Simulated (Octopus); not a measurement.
# PF5 (pentafluorophosphorane): a chain of runs, part 4 of 4

Octopus 16.4. Earlier steps stand in the parts before.

**5. Energy and forces at PBE (scalar, in the pseudopotentials, sg15 potentials, box margin 5 angstrom, extra states 0, grid spacing 0.132 angstrom, mix field default) (run 7)**

Command:

```sh
$ OMP_NUM_THREADS=1 octopus > gs.log
```

Standard output:

```text
Version                : 16.4
************************** Calculation Mode **************************
Input: [CalculationMode = gs]
Input: [SpinComponents = unpolarized]
******************************* Space ********************************
Octopus will run in 3 dimension(s).
Octopus will treat the system as periodic in 0 dimension(s).
Input: [AllElectronType = no]
Input: [PseudopotentialSet = sg15]
Reading Coordinates from Coordinates block
****************************** Species *******************************
  Species 'F'
    type             : pseudopotential
    file format      : UPF2
    valence charge   : 7.0
    atomic number    :   9
    form on file     : kleinman-bylander
    lmax             : 1
    llocal           : -1
    projectors per l : 2
    total projectors : 4
    application form : kleinman-bylander
    orbitals         :  0
    bound orbitals   :  0
  Species 'P'
    type             : pseudopotential
    file format      : UPF2
    valence charge   : 5.0
    atomic number    :  15
    form on file     : kleinman-bylander
    lmax             : 1
    llocal           : -1
    projectors per l : 2
    total projectors : 4
    application form : kleinman-bylander
    orbitals         :  0
    bound orbitals   :  0
Refinement of some symmetry elements was terminated before convergence was reached.
Some symmetry elements may remain unidentified.
***************************** Symmetries *****************************
Symmetry elements : (C3) 3*(C2) (S3) 4*(sigma)
Symmetry group    : D3h
Input: [CurvMethod = curv_affine]
Input: [DerivativesStencil = stencil_star]
Input: [SmearingFunction = semiconducting]
Input: [SymmetrizeDensity = no]
******************************* States *******************************
Total electronic charge  =       40.000
Number of states         =       20
States block-size        =        4
************************** Parallelization ***************************
Info: Octopus will run in *serial*
******************************** Grid ********************************
Simulation Box:
  Type = minimum
  Radius  [A] =   5.000
Main mesh:
  Spacing [A] = ( 0.132, 0.132, 0.132)    volume/point [A^3] =      0.00230
  # inner mesh =     424049
  # total mesh =     526264
  Grid Cutoff [eV] =  2158.115969    Grid Cutoff [Ry] =   158.618612
Input: [StatesPack = yes]
Input: [StatesOrthogonalization = cholesky_serial]
Info: the XCFunctional has been selected to match the pseudopotentials
      used in the calculation.
**************************** Theory Level ****************************
Input: [TheoryLevel = kohn_sham]
Exchange-correlation:
  Exchange
    Perdew, Burke & Ernzerhof (GGA)
  Correlation
    Perdew, Burke & Ernzerhof (GGA)
****************************** Hartree *******************************
Input: [DressedOrbitals = no]
The chosen Poisson solver is 'interpolating scaling functions'
Input: [FilterPotentials = filter_TS]
Info: Pseudopotential for F
  Radii for localized parts:
    local part     =  1.2 A
    non-local part =  1.0 A
    orbitals       =  0.0 A
Info: Pseudopotential for P
  Radii for localized parts:
    local part     =  1.1 A
    non-local part =  1.4 A
    orbitals       =  0.0 A
Input: [RelativisticCorrection = non_relativistic]
Input: [DFTULevel = dft_u_none]
Input: [MagneticConstrain = 0]
****************** Approximate memory requirements *******************
Mesh
  global  :       4.0 MiB
  local   :      16.1 MiB
  total   :      20.1 MiB
States
  real    :      80.3 MiB (par_kpoints + par_states + par_domains)
  complex :     160.6 MiB (par_kpoints + par_states + par_domains)
Info: Generating external potential
      done.
Input: [InteractionTiming = timing_exact]
Info: Octopus initialization completed.
Info: Starting calculation mode.
Info: Allocating ground state wave-functions
      Block       1 contains       4 states:       1 -       4
      Block       2 contains       4 states:       5 -       8
      Block       3 contains       4 states:       9 -      12
      Block       4 contains       4 states:      13 -      16
      Block       5 contains       4 states:      17 -      20
Info: Ground-state allocation done.
Info: Could not find 'restart/gs' directory for restart.
Info: No restart information will be read.
** Warning:
**   Unable to read wavefunctions.
**   Starting from scratch!
**************************** Eigensolver *****************************
Input: [Eigensolver = cg]
Input: [Preconditioner = pre_filter]
Input: [PreconditionerFilterFactor = 0.5000]
Input: [SubspaceDiagonalization = standard]
Input: [MixField = potential] (what to mix during SCF cycles)
Input: [MixingScheme = broyden]
Info: Mixing uses    4 steps and restarts after   20 steps.
Input: [LCAOStart = lcao_states]
Input: [LCAOScaleFactor = 1.000]
Input: [LCAOMaximumOrbitalRadius = 10.58 A]
** Warning:
**   The are no atomic orbitals available, cannot do LCAO.
Info: Unnormalized total charge =     39.977146
Info: Renormalized total charge =     40.000000
Info: Setting up Hamiltonian.
Orthogonalizing wavefunctions.
Info: Ground-state restart information will be written to 'restart/gs'.
Info: SCF using real wavefunctions.
Info: Starting SCF iteration.
*********************** SCF CYCLE ITER #    1 ************************
 etot  =  7.33031173E+03 abs_ev   =  6.60E+04 rel_ev   =  1.31E+01
 ediff =        2.69E+02 abs_dens =  7.28E+01 rel_dens =  1.82E+00
Converged eigenvectors: 0
#  State  Eigenvalue [eV]  Occupation    Error
      1        8.258934    2.000000   ( 3.5E+00)
      2      119.503507    2.000000   ( 6.3E+00)
      3      125.572481    2.000000   ( 6.7E+00)
      4      127.696305    2.000000   ( 6.8E+00)
      5      128.664791    2.000000   ( 6.7E+00)
      6      129.073356    2.000000   ( 6.7E+00)
      7      129.730379    2.000000   ( 6.7E+00)
      8      130.030661    2.000000   ( 6.8E+00)
  [output of 3 eigenvalues skipped: maximum error = 6.7E+00]
     12      133.632888    2.000000   ( 6.7E+00)
     13      134.571672    2.000000   ( 6.7E+00)
     14      135.042656    2.000000   ( 6.7E+00)
     15      135.708056    2.000000   ( 6.7E+00)
     16      136.417846    2.000000   ( 6.7E+00)
     17      137.056202    2.000000   ( 6.7E+00)
     18      137.299889    2.000000   ( 6.7E+00)
     19      138.293745    2.000000   ( 6.7E+00)
     20      138.678058    2.000000   ( 6.7E+00)
                                                                     ^
*********************** SCF CYCLE ITER #    2 ************************
 etot  = -6.48180881E+03 abs_ev   =  8.23E+03 rel_ev   =  2.58E+00
 ediff =        5.08E+02 abs_dens =  7.42E+01 rel_dens =  1.85E+00
Converged eigenvectors: 0
#  State  Eigenvalue [eV]  Occupation    Error
      1     -104.473038    2.000000   ( 6.3E-01)
      2     -101.620644    2.000000   ( 1.1E+00)
      3     -100.213859    2.000000   ( 1.1E+00)
      4      -98.430323    2.000000   ( 1.2E+00)
      5      -96.348049    2.000000   ( 1.2E+00)
      6      -80.138359    2.000000   ( 1.1E+00)
      7      -78.992922    2.000000   ( 9.8E-01)
      8      -78.518533    2.000000   ( 1.1E+00)
  [output of 3 eigenvalues skipped: maximum error = 1.2E+00]
     12      -75.776811    2.000000   ( 1.2E+00)
     13      -75.294408    2.000000   ( 1.3E+00)
     14      -74.296597    2.000000   ( 1.2E+00)
     15      -73.611435    2.000000   ( 1.2E+00)
     16      -70.639282    2.000000   ( 1.3E+00)
     17      -68.266885    2.000000   ( 1.2E+00)
     18      -65.151889    2.000000   ( 1.3E+00)
     19      -62.796894    2.000000   ( 1.3E+00)
     20      -59.591900    2.000000   ( 1.3E+00)
                                                                     ^
[eigenvalue tables of the cycles between left out]
*********************** SCF CYCLE ITER #    3 ************************
 etot  = -6.02013869E+03 abs_ev   =  4.91E+02 rel_ev   =  1.82E-01
 ediff =        1.70E+01 abs_dens =  1.26E+01 rel_dens =  3.15E-01
*********************** SCF CYCLE ITER #    4 ************************
 etot  = -5.56292315E+03 abs_ev   =  3.50E+02 rel_ev   =  1.49E-01
 ediff =        1.68E+01 abs_dens =  2.22E+00 rel_dens =  5.54E-02
*********************** SCF CYCLE ITER #    5 ************************
 etot  = -4.96991755E+03 abs_ev   =  4.56E+02 rel_ev   =  2.41E-01
 ediff =        2.18E+01 abs_dens =  3.21E+00 rel_dens =  8.01E-02
*********************** SCF CYCLE ITER #    6 ************************
 etot  = -4.53047722E+03 abs_ev   =  3.41E+02 rel_ev   =  2.20E-01
 ediff =        1.61E+01 abs_dens =  1.92E+00 rel_dens =  4.81E-02
*********************** SCF CYCLE ITER #    7 ************************
 etot  = -3.37812200E+03 abs_ev   =  9.08E+02 rel_ev   =  1.40E+00
 ediff =        4.23E+01 abs_dens =  3.92E+00 rel_dens =  9.79E-02
*********************** SCF CYCLE ITER #    8 ************************
 etot  = -3.36797627E+03 abs_ev   =  2.23E+01 rel_ev   =  3.33E-02
 ediff =        3.73E-01 abs_dens =  5.40E-01 rel_dens =  1.35E-02
*********************** SCF CYCLE ITER #    9 ************************
 etot  = -3.40974241E+03 abs_ev   =  3.05E+01 rel_ev   =  4.36E-02
 ediff =        1.53E+00 abs_dens =  3.29E-01 rel_dens =  8.22E-03
*********************** SCF CYCLE ITER #   10 ************************
 etot  = -3.41445190E+03 abs_ev   =  6.17E+00 rel_ev   =  8.90E-03
 ediff =        1.73E-01 abs_dens =  2.09E-01 rel_dens =  5.23E-03
*********************** SCF CYCLE ITER #   11 ************************
 etot  = -3.41819521E+03 abs_ev   =  2.03E+00 rel_ev   =  2.94E-03
 ediff =        1.38E-01 abs_dens =  1.10E-01 rel_dens =  2.75E-03
*********************** SCF CYCLE ITER #   12 ************************
 etot  = -3.42634163E+03 abs_ev   =  5.16E+00 rel_ev   =  7.41E-03
 ediff =        2.99E-01 abs_dens =  5.58E-02 rel_dens =  1.39E-03
*********************** SCF CYCLE ITER #   13 ************************
 etot  = -3.43323139E+03 abs_ev   =  3.97E+00 rel_ev   =  5.66E-03
 ediff =        2.53E-01 abs_dens =  4.35E-02 rel_dens =  1.09E-03
*********************** SCF CYCLE ITER #   14 ************************
 etot  = -3.43398311E+03 abs_ev   =  2.38E-01 rel_ev   =  3.40E-04
 ediff =        2.76E-02 abs_dens =  1.25E-02 rel_dens =  3.12E-04
*********************** SCF CYCLE ITER #   15 ************************
 etot  = -3.43378379E+03 abs_ev   =  2.19E-01 rel_ev   =  3.12E-04
 ediff =        7.32E-03 abs_dens =  3.62E-03 rel_dens =  9.05E-05
*********************** SCF CYCLE ITER #   16 ************************
 etot  = -3.43369152E+03 abs_ev   =  5.26E-02 rel_ev   =  7.52E-05
 ediff =        3.39E-03 abs_dens =  1.62E-03 rel_dens =  4.05E-05
*********************** SCF CYCLE ITER #   17 ************************
 etot  = -3.43366316E+03 abs_ev   =  1.27E-02 rel_ev   =  1.81E-05
 ediff =        1.04E-03 abs_dens =  4.06E-04 rel_dens =  1.01E-05
*********************** SCF CYCLE ITER #   18 ************************
 etot  = -3.43366490E+03 abs_ev   =  1.31E-03 rel_ev   =  1.87E-06
 ediff =        6.42E-05 abs_dens =  9.59E-05 rel_dens =  2.40E-06
*********************** SCF CYCLE ITER #   19 ************************
 etot  = -3.43366864E+03 abs_ev   =  2.27E-03 rel_ev   =  3.24E-06
 ediff =        1.37E-04 abs_dens =  9.58E-05 rel_dens =  2.40E-06
*********************** SCF CYCLE ITER #   20 ************************
 etot  = -3.43366776E+03 abs_ev   =  4.15E-04 rel_ev   =  5.92E-07
 ediff =        3.22E-05 abs_dens =  2.32E-05 rel_dens =  5.80E-07
Converged eigenvectors: 0
#  State  Eigenvalue [eV]  Occupation    Error
      1      -33.735263    2.000000   ( 1.0E-05)
      2      -32.041171    2.000000   ( 1.0E-05)
      3      -32.039564    2.000000   ( 6.9E-06)
      4      -31.088101    2.000000   ( 5.2E-06)
      5      -30.237221    2.000000   ( 5.7E-06)
      6      -17.754696    2.000000   ( 5.5E-06)
      7      -15.197192    2.000000   ( 9.0E-06)
      8      -15.196970    2.000000   ( 3.4E-06)
  [output of 3 eigenvalues skipped: maximum error = 1.4E-05]
     12      -12.746733    2.000000   ( 1.0E-05)
     13      -12.746687    2.000000   ( 5.1E-06)
     14      -12.332709    2.000000   ( 1.4E-05)
     15      -11.637965    2.000000   ( 7.3E-06)
     16      -11.096422    2.000000   ( 9.7E-06)
     17      -10.672371    2.000000   ( 1.5E-05)
     18      -10.670887    2.000000   ( 6.6E-06)
     19       -9.965136    2.000000   ( 7.5E-06)
     20       -9.963967    2.000000   ( 1.9E-06)
                                                                     ^
Info: restarting mixing.
*********************** SCF CYCLE ITER #   21 ************************
 etot  = -3.43366740E+03 abs_ev   =  2.30E-04 rel_ev   =  3.29E-07
 ediff =        1.31E-05 abs_dens =  7.00E-06 rel_dens =  1.75E-07
Converged eigenvectors: 0
#  State  Eigenvalue [eV]  Occupation    Error
      1      -33.735259    2.000000   ( 5.5E-06)
      2      -32.041167    2.000000   ( 4.4E-06)
      3      -32.039562    2.000000   ( 2.4E-06)
      4      -31.088089    2.000000   ( 2.9E-06)
      5      -30.237211    2.000000   ( 1.4E-06)
      6      -17.754694    2.000000   ( 3.4E-06)
      7      -15.197190    2.000000   ( 4.1E-06)
      8      -15.196970    2.000000   ( 2.3E-06)
  [output of 3 eigenvalues skipped: maximum error = 4.1E-06]
     12      -12.746731    2.000000   ( 5.1E-06)
     13      -12.746683    2.000000   ( 2.1E-06)
     14      -12.332703    2.000000   ( 3.1E-06)
     15      -11.637961    2.000000   ( 2.5E-06)
     16      -11.096417    2.000000   ( 3.6E-06)
     17      -10.672360    2.000000   ( 4.2E-06)
     18      -10.670876    2.000000   ( 2.4E-06)
     19       -9.965128    2.000000   ( 7.3E-07)
     20       -9.963957    2.000000   ( 1.2E-06)
                                                                     ^
Info: SCF converged in   21 iterations
** Warning:
**   Some of the states are not fully converged!
Info: Number of matrix-vector products:       6491
Octopus emitted 3 warnings.
```

Run time: 3 min. Hardware: 1 thread of Arm Neoverse V2, shared host; peak memory 0.36 GiB.

**6. The series**

```
run                                                                                                                                          level  grid spacing  sweep point  energy (Eh)  dipole moment (D)  HOMO energy (eV)  largest force (eV/Å)  wall time
  4  PBE (scalar, in the pseudopotentials, sg15 potentials, box margin 5 angstrom, extra states 0, grid spacing 0.195 angstrom, mix field default)         0.195            4  -126.453006               0.00            -10.00                 2.630       50 s
  5  PBE (scalar, in the pseudopotentials, sg15 potentials, box margin 5 angstrom, extra states 0, grid spacing 0.172 angstrom, mix field default)         0.172            5  -126.246567               0.00             -9.96                 1.603       64 s
  6   PBE (scalar, in the pseudopotentials, sg15 potentials, box margin 5 angstrom, extra states 0, grid spacing 0.15 angstrom, mix field default)          0.15            6  -126.204636               0.00             -9.96                 1.093      2 min
  7  PBE (scalar, in the pseudopotentials, sg15 potentials, box margin 5 angstrom, extra states 0, grid spacing 0.132 angstrom, mix field default)         0.132            7  -126.184938               0.00             -9.96                 0.937      3 min
```

Convergence of the HOMO energy of singlet PF5 with the grid spacing, against the last point:

```
grid spacing  from the last (eV)  wall time
     0.195 Å             -0.0394       50 s
     0.172 Å             +0.0009       64 s
      0.15 Å             +0.0000      2 min
     0.132 Å             +0.0000      3 min
```

Convergence of the total energy of singlet PF5 with the grid spacing, against the last point:

```
grid spacing  from the last (mEh)  wall time
     0.195 Å             -268.068       50 s
     0.172 Å              -61.629       64 s
      0.15 Å              -19.698      2 min
     0.132 Å               +0.000      3 min
```

**7. Outcome**

This closing draws on all 4 parts.

```
                            quantity          value
            run 7, PBE: total energy  -126.18494 Eh
           run 7, PBE: dipole moment         0.00 D
             run 7, PBE: HOMO energy       -9.96 eV
run 7, PBE: largest force on an atom     0.937 eV/Å
```

**Reading.** For the HOMO energy of singlet PF5 to stay within 0.02 eV of the last point, 0.172 Å is the first point of the series from which all later ones do (64 s against 3 min). For the HOMO energy of singlet PF5 to stay within 0.005 eV of the last point, 0.172 Å is the first point of the series from which all later ones do (64 s against 3 min). Over the runs the total energy spans 7.295 eV. All runs together took 6.8 min, the longest 3 min.
